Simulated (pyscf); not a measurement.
H₂P–PH₂ → HP=PH + hydrogen (H₂), gas phase, singlet surface. Single points on ωB97X-D3(BJ)/def2-SVP structures (PySCF, gas phase). ΔG in kcal/mol from ωB97M-D3(BJ)/def2-TZVP energies (ideal gas, 1 atm, RRHO with modes under 100 cm⁻¹ raised to 100, one conformer, R ln 2 for chiral ones without a mode under 150 cm⁻¹).

| T (K) | ΔG |
|---|---|
| 298 | +18.5 |
| 600 | +10.5 |
| 900 | ? |
| 1200 | -5.5 |

Question: Fit a line to the three values, predict ΔG at 900 K, and estimate where the reaction turns favourable at 1 atm of each gas.

Answer: Least squares gives ΔG = +26.5 − 26.6 × T/1000 K, so ΔS is about +111 J/(mol K) and ΔH about +26.5 kcal/mol over this range (ΔH at 298 K: +26.1). At 900 K the line gives +2.6; the computed value is +2.5. ΔG = 0 falls near 1000 K; 1 kcal/mol in the energy moves that by 38 K. This is thermodynamics alone and says nothing of the barrier.
